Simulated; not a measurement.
Atom: tellurium atom, Te, net charge 0, triplet state.

Wanted: electron affinity (to the doublet state of charge -1; a negative value means that the extra electron is unbound and the number depends on the basis; each state is the SCF solution reached for its spin), in eV. Correlated levels leave the core frozen unless marked. Open shells are spin-unrestricted. No spin-orbit coupling. Frozen are the shells of the preceding noble gas and the d and f shells that filled before the atom's block. Past Kr the def2 sets carry scalar-relativistic core potentials. Anions need diffuse functions: def2-D sets add few. CBS marks a two-point X^-3 extrapolation of the correlation energy; Hartree-Fock from the larger set.

```json
[
 {"level": "B3LYP/def2-TZVPD", "program": "unnamed code", "electron affinity (eV)": "2.14"}
]
```

Task: Estimate the value at CCSD(T)/CBS(def2-TZVPPD,def2-QZVPPD) as computed with an electronic-structure code.

Result: 2.07 eV
